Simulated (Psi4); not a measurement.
# U-wB97X-V/def2-SVPD run of CH5BN (SMILES B[N]C), part 2 of 2

Psi4 1.11.

### 3 The singlet cation at the same level

Input file calc.dat:

```
memory 2200 mb

molecule {
  1 1
  B     -0.70656860     2.07132881    -1.82358571
  N      0.11054898     0.52080852    -0.01644062
  C      0.64175099    -1.57962207     1.46793925
  H     -1.90446599     1.19487383    -3.56288964
  H     -0.27023084     4.30177255    -1.74157160
  H     -0.18216960    -1.42674322     3.36106689
  H      2.67623014    -1.92411914     1.63518002
  H     -0.19086234    -3.26658058     0.57523263
  units bohr
  symmetry c1
}

set {
  basis                def2-SVPD
  reference            rks
  puream               true
  e_convergence        1e-09
  d_convergence        1e-08
  scf_type             pk
  dft_radial_points    99
  dft_spherical_points 590
}

energy('wb97x-v')
print_variables()
```

Run with:

```bash
$ psi4 -i calc.dat -o calc.out -n 1
```

calc.out:

```text
Psi4 1.11 release

   => Loading Basis Set <=

    Name: DEF2-SVPD
    Role: ORBITAL
    Keyword: BASIS

         ---------------------------------------------------------
                                   SCF
                              RKS Reference
                        1 Threads,   2098 MiB Core
         ---------------------------------------------------------

  ==> Geometry <==

    Molecular point group: c1
    Full point group: C1

    Geometry (in Bohr), charge = 1, multiplicity = 1:

       Center              X                  Y                   Z               Mass
    ------------   -----------------  -----------------  -----------------  -----------------
         B           -0.744610398225     1.833245058617    -1.765983670535    11.009305360000
         N            0.072507181775     0.282724768617     0.041161419465    14.003074004430
         C            0.603709191775    -1.817705821383     1.525541289465    12.000000000000
         H           -1.942507788225     0.956790078617    -3.505287600535     1.007825032230
         H           -0.308272638225     4.063688798617    -1.683969560535     1.007825032230
         H           -0.220211398225    -1.664826971383     3.418668929465     1.007825032230
         H            2.638188341775    -2.162202891383     1.692782059465     1.007825032230
         H           -0.228904138225    -3.504664331383     0.632834669465     1.007825032230

  Running in c1 symmetry.

  Rotational constants: A =      2.97079  B =      0.28018  C =      0.26918 [cm^-1]
  Rotational constants: A =  89062.16937  B =   8399.63855  C =   8069.94029 [MHz]
  Nuclear repulsion =   63.858645296289922

  Charge       = 1
  Multiplicity = 1
  Electrons    = 22
  Nalpha       = 11
  Nbeta        = 11

  ==> Algorithm <==

  SCF Algorithm Type is PK.
  DIIS enabled.
  MOM disabled.
  Fractional occupation disabled.
  Guess Type is SAD.
  Energy threshold   = 1.00e-09
  Density threshold  = 1.00e-08
  Integral threshold = 1.00e-12

  ==> Primary Basis <==

  Basis Set: DEF2-SVPD
    Blend: DEF2-SVPD
    Number of shells: 44
    Number of basis functions: 100
    Number of Cartesian functions: 106
    Spherical Harmonics?: true
    Max angular momentum: 2

  ==> DFT Potential <==

   => LibXC <=

    Version 7.1.2

   => Composite Functional: WB97X-V <=

    wB97X-V Hyb-GGA Exchange-Correlation Functional

    Deriv               =              1
    GGA                 =           TRUE
    Meta                =          FALSE

    Exchange Hybrid     =           TRUE
    MP2 Hybrid          =          FALSE

   => Exchange-Correlation Functionals <=

    1.0000   wB97X-V range-separated functional

   => Exact (HF) Exchange <=

    0.8330            HF,LR [omega = 0.3000]
    0.1670               HF

   => LibXC Density Thresholds  <==

    XC_HYB_GGA_XC_WB97X_V:  1.00E-14

   => VV10 Non-Local Parameters <=

    VV10 B              =     6.0000E+00
    VV10 C              =     1.0000E-02

   => Molecular Quadrature <=

    Radial Scheme          =       TREUTLER
    Pruning Scheme         =           NONE
    Nuclear Scheme         =       TREUTLER

    Blocking Scheme        =         OCTREE
    BS radius alpha        =              1
    Pruning alpha          =              1
    Radial Points          =             99
    Spherical Points       =            590
    Total Points           =         447750
    Total Blocks           =           3222
    Max Points             =            256
    Max Functions          =            100
    Weights Tolerance      =       1.00E-15

  ==> Integral Setup <==

  Using in-core PK algorithm.
   Calculation information:
      Number of atoms:                   8
      Number of AO shells:              44
      Number of primitives:             72
      Number of atomic orbitals:       106
      Number of basis functions:       100

      Integral cutoff                 1.00e-12
      Number of threads:                 1

  Performing in-core PK
  Using 38261325 doubles for integral storage.
  We computed 486780 shell quartets total.
  Whereas there are 490545 unique shell quartets.

  Computing range-separated integrals for PK
  We computed 486780 wK shell quartets total.
  Whereas there are 490545 wK unique shell quartets.

  ==> DiskJK: Disk-Based J/K Matrices <==

    J tasked:                  Yes
    K tasked:                  Yes
    wK tasked:                 Yes
    Omega:               3.000E-01
    Memory [MiB]:              762
    Schwarz Cutoff:          1E-12

  Cached 50.0% of DFT collocation blocks in 0.581 [GiB].

  Minimum eigenvalue in the overlap matrix is 1.0197488327E-04.
  Reciprocal condition number of the overlap matrix is 1.1668375821E-05.
    Using symmetric orthogonalization.

  ==> Pre-Iterations <==

  SCF Guess: Superposition of Atomic Densities via on-the-fly atomic UHF (no occupation information).

   -------------------------
    Irrep   Nso     Nmo
   -------------------------
     A        100     100
   -------------------------
    Total     100     100
   -------------------------

  ==> Iterations <==

                        Total Energy        Delta E     RMS |[F,P]|

   @RKS iter SAD:  -119.71647402922385   -1.19716e+02   0.00000e+00
   @RKS iter   1:  -120.15407168812705   -4.37598e-01   2.42352e-03 ADIIS/DIIS
   @RKS iter   2:  -120.18487259591456   -3.08009e-02   1.23095e-03 ADIIS/DIIS
   @RKS iter   3:  -120.19113018080718   -6.25758e-03   6.21430e-04 ADIIS/DIIS
   @RKS iter   4:  -120.19325698668794   -2.12681e-03   2.13431e-04 ADIIS/DIIS
   @RKS iter   5:  -120.19356125415629   -3.04267e-04   5.92369e-05 DIIS
   @RKS iter   6:  -120.19360784086021   -4.65867e-05   2.24699e-05 DIIS
   @RKS iter   7:  -120.19361807453892   -1.02337e-05   4.27739e-06 DIIS
   @RKS iter   8:  -120.19361859064621   -5.16107e-07   1.15025e-06 DIIS
   @RKS iter   9:  -120.19361862167304   -3.10268e-08   3.54161e-07 DIIS
   @RKS iter  10:  -120.19361862405329   -2.38025e-09   9.10992e-08 DIIS
   @RKS iter  11:  -120.19361862421731   -1.64022e-10   1.92989e-08 DIIS
   @RKS iter  12:  -120.19361862422673   -9.42180e-12   7.80888e-09 DIIS
  Energy and wave function converged.

  ==> Post-Iterations <==

   Electrons on quadrature grid:
      Ntotal   =   22.0000004455 ; deviation = 4.455e-07

    Orbital Energies [Eh]
    ---------------------

    Doubly Occupied:

       1A    -14.787910     2A    -10.576097     3A     -7.122290
       4A     -1.300386     5A     -1.075263     6A     -0.892646
       7A     -0.820614     8A     -0.814733     9A     -0.785428
      10A     -0.714741    11A     -0.656860

    Virtual:

      12A     -0.347807    13A     -0.144500    14A     -0.091802
      15A     -0.045248    16A     -0.024214    17A     -0.016522
      18A      0.002688    19A      0.004770    20A      0.018997
      21A      0.020548    22A      0.034260    23A      0.057102
      24A      0.070144    25A      0.086479    26A      0.096680
      27A      0.119720    28A      0.126785    29A      0.148587
      30A      0.168705    31A      0.175397    32A      0.196757
      33A      0.212562    34A      0.228279    35A      0.236778
      36A      0.245595    37A      0.249741    38A      0.258211
      39A      0.261270    40A      0.262605    41A      0.283453
      42A      0.285661    43A      0.308274    44A      0.324623
      45A      0.341643    46A      0.374946    47A      0.385703
      48A      0.391928    49A      0.397004    50A      0.409362
      51A      0.449319    52A      0.480632    53A      0.483835
      54A      0.517781    55A      0.595153    56A      0.609685
      57A      0.717933    58A      0.740063    59A      0.808323
      60A      0.808850    61A      0.845026    62A      0.855438
      63A      0.859769    64A      0.907218    65A      0.914581
      66A      1.071485    67A      1.091855    68A      1.163500
      69A      1.191442    70A      1.232804    71A      1.254786
      72A      1.343257    73A      1.416902    74A      1.422363
      75A      1.500770    76A      1.529832    77A      1.536713
      78A      1.676097    79A      1.704652    80A      1.731750
      81A      1.801395    82A      1.802883    83A      1.837331
      84A      1.877219    85A      1.905571    86A      1.972943
      87A      2.100896    88A      2.181049    89A      2.202460
      90A      2.221015    91A      2.273323    92A      2.302834
      93A      2.475570    94A      2.565205    95A      2.627155
      96A      2.695177    97A      2.828527    98A      2.939007
      99A      3.009632   100A      3.231832

    Final Occupation by Irrep:
              A
    DOCC [    11 ]
    NA   [    11 ]
    NB   [    11 ]

  @RKS Final Energy:  -120.19361862422673

   => Energetics <=

    Nuclear Repulsion Energy =             63.8586452962899216
    One-Electron Energy =                -280.9592317866198528
    Two-Electron Energy =                 108.9911593357956292
    DFT Exchange-Correlation Energy =     -12.1736718733652332
    Empirical Dispersion Energy =           0.0000000000000000
    VV10 Nonlocal Energy =                  0.0894804036728031
    Total Energy =                       -120.1936186242267297

Computation Completed

Properties will be evaluated at   0.000000,   0.000000,   0.000000 [a0]

Properties computed using the SCF density matrix

 Multipole Moments:

 ------------------------------------------------------------------------------------
     Multipole            Electronic (a.u.)      Nuclear  (a.u.)        Total (a.u.)
 ------------------------------------------------------------------------------------

 L = 1.  Multiply by 2.5417464519 to convert [e a0] to [Debye]
 Dipole X            :         -0.4632422            0.3450458           -0.1181964
 Dipole Y            :          1.8901145           -2.0721516           -0.1820371
 Dipole Z            :         -1.3113301            1.1664878           -0.1448423
 Magnitude           :                                                    0.2609352

 ------------------------------------------------------------------------------------

	total time  =        124 seconds =       2.07 minutes

  Variable Map:
  ----------------------------------------------------------------------------
  "CURRENT ENERGY"              =>    -120.193618624227
  "CURRENT REFERENCE ENERGY"    =>    -120.193618624227
  "DD SOLVATION ENERGY"         =>       0.000000000000
  "DFT FUNCTIONAL TOTAL ENERGY" =>    -120.193618624227
  "DFT TOTAL ENERGY"            =>    -120.193618624227
  "DFT VV10 ENERGY"             =>       0.089480403673
  "DFT XC ENERGY"               =>     -12.173671873365
  "GRID ELECTRONS ALPHA"        =>      11.000000222741
  "GRID ELECTRONS BETA"         =>      11.000000222741
  "GRID ELECTRONS TOTAL"        =>      22.000000445481
  "NUCLEAR REPULSION ENERGY"    =>      63.858645296290
  "ONE-ELECTRON ENERGY"         =>    -280.959231786620
  "PCM POLARIZATION ENERGY"     =>       0.000000000000
  "PE ENERGY"                   =>       0.000000000000
  "SCF ITERATION ENERGY"        =>    -120.193618624227
  "SCF ITERATIONS"              =>      12.000000000000
  "SCF TOTAL ENERGY"            =>    -120.193618624227
  "TWO-ELECTRON ENERGY"         =>     108.991159335796
  "XC GRID RADIAL POINTS"       =>      99.000000000000
  "XC GRID SPHERICAL POINTS"    =>     590.000000000000
  "XC GRID TOTAL POINTS"        =>  447750.000000000000

  Array Variable Map:
  ----------------------------------------------------------------------------
  "CURRENT DIPOLE"              =>      -0.118196361675 ... -0.144842319319 1 by 3
  "SCF DIPOLE"                  =>      -0.118196361675 ... -0.144842319319 1 by 3
  "SCF TOTAL ENERGIES"          =>    -119.716474029224 ... -120.193618624227 1 by 13

    Psi4 run time: 0:02:04.35
```

Run time: 2.1 min. Hardware: 1 thread of Intel Xeon Platinum 8488C (Sapphire Rapids), shared host; peak memory 1.1 GiB.

### 4 What came out

The summary covers parts 1 to 2.

At U-wB97X-V/def2-SVPD:

| quantity | value |
| --- | --- |
| doublet CH5BN: total energy | -120.54407 Eh |
| doublet CH5BN: dipole moment | 2.07 D |
| doublet CH5BN: HOMO energy (highest over α and β) | -9.48 eV |
| doublet CH5BN: LUMO energy (lowest over α and β) | -0.56 eV |
| doublet CH5BN: ⟨S²⟩ | 0.758 |
| singlet cation: total energy | -120.19362 Eh |
| singlet cation: HOMO energy | -17.87 eV |
| singlet cation: LUMO energy | -9.46 eV |
| singlet cation: HOMO–LUMO gap | 8.41 eV |
| vertical ionisation energy (to the singlet cation) | 9.536 eV |

**Reading.** The vertical ionisation energy comes to 9.54 eV (220 kcal/mol).
